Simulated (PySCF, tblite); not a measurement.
# Complex of fluoroform and chloride

A gas-phase complex of fluoroform and chloride; charge -1, singlet. The structure comes from a short search (6 tight-binding starts) and was relaxed by PBE0-D3(BJ)/def2-SVPD; another way of binding may lie lower. Frequencies by PBE0-D3(BJ)/def2-SVPD show no clear imaginary mode.

| part | name | SMILES | atoms | charge | multiplicity |
| --- | --- | --- | --- | --- | --- |
| 1 | fluoroform | FC(F)F | 1–5 | 0 | 1 |
| 2 | chloride | [Cl-] | 6 | -1 | 1 |

Coordinates in Å:
```
F1      1.138   -0.568   -0.501
C2     -0.004    0.052   -0.149
F3     -0.800   -0.883    0.401
F4     -0.599    0.450   -1.289
H5      0.181    0.905    0.545
Cl6     0.539    2.591    1.905
```

Contacts between parts, classed by geometry: H5···Cl6 2.195 Å (C–H hydrogen bond, 180°).

Interaction energies are complex less parts, with the parts frozen as they stand in it; counterpoise-corrected, in kcal/mol (PySCF). The CCSD(T) estimate is Hartree-Fock/aug-cc-pVQZ, plus the MP2 correlation part extrapolated as X⁻³ from aug-cc-pVTZ and aug-cc-pVQZ, plus CCSD(T) less MP2 in aug-cc-pVDZ; noble-gas cores are frozen. It isn't the exact limit.

| level | interaction | superposition error removed |
| --- | --- | --- |
| Hartree-Fock/aug-cc-pVQZ | -14.35 | - |
| wB97M-D3(BJ)/def2-TZVPD | -15.80 | -0.11 |
| PBE0-D3(BJ)/def2-TZVPD | -16.71 | -0.13 |
| MP2/aug-cc-pVQZ | -16.49 | -0.47 |

Problem. What does CCSD(T) at its estimated basis limit give, and which of these levels comes nearest?

Solution. -16.54 kcal/mol. MP2/aug-cc-pVQZ is nearest, off by +0.05; the errors are Hartree-Fock/aug-cc-pVQZ +2.19, wB97M-D3(BJ)/def2-TZVPD +0.74, PBE0-D3(BJ)/def2-TZVPD -0.17, MP2/aug-cc-pVQZ +0.05.

Problem. What holds them together? Decompose the wB97M-D3(BJ)/def2-TZVPD energy: frozen parts, their antisymmetrised product, then relaxation.

Solution. electrostatic -21.7, Pauli repulsion +16.1, orbital relaxation -9.5, dispersion correction -0.8 kcal/mol, which sum to the value before the counterpoise correction; the Pauli term holds the exchange-correlation of the frozen density too. Of the attraction, 68 % is electrostatic, 30 % is orbital relaxation, 2 % is dispersion correction.

The parts were also relaxed and run alone, at the levels used for the complex: vibrations by PBE0-D3(BJ)/def2-SVPD; shieldings by PBE0/aug-pcSseg-2; core levels by delta-SCF with SCAN, aug-pcX-2 on the ionised atom and aug-pcseg-1 elsewhere, spin-free X2C (2p3/2 is the spin-free 2p value less a third of a first-order spin-orbit splitting).

Problem. What does binding change?

Solution. 
```json
{"property": "C2–H5 bond (Å)", "alone": "1.100", "in the complex": "1.115", "change": "+0.015"}
{"property": "stretch carried by H5 (cm⁻¹, harmonic)", "alone": "3152", "in the complex": "2938", "change": "-214"}
{"property": "its infrared intensity (km/mol)", "alone": "26", "in the complex": "379", "change": ""}
{"property": "shielding of H5 (ppm)", "alone": "24.79", "in the complex": "19.02", "change": "-5.77"}
{"property": "shielding of Cl6 (ppm)", "alone": "1149.3", "in the complex": "1065.5", "change": "-83.7"}
{"property": "shielding of C2 (ppm)", "alone": "57.3", "in the complex": "53.3", "change": "-4.0"}
{"property": "F1 1s core level (eV)", "alone": "694.49", "in the complex": "690.08", "change": "-4.41"}
{"property": "C2 1s core level (eV)", "alone": "299.03", "in the complex": "293.84", "change": "-5.19"}
{"property": "Cl6 2p3/2 core level (eV)", "alone": "196.90", "in the complex": "197.74", "change": "+0.83"}
```

Problem. What are the binding energy from relaxed parts (wB97M-D3(BJ)/def2-TZVPD), and ΔH and ΔG of association at 298.15 K and 1 atm?

Solution. -15.03 kcal/mol, -15.03 with zero-point energy; ΔH -15.1 and ΔG -8.6 kcal/mol, from harmonic vibrations by PBE0-D3(BJ)/def2-SVPD with low modes damped.

Timing (inputs of 6 atoms), on one thread of Arm Neoverse N1: PBE0/aug-pcSseg-2 NMR shielding in PySCF, 78 s. The hosts were shared, so the times are rough.
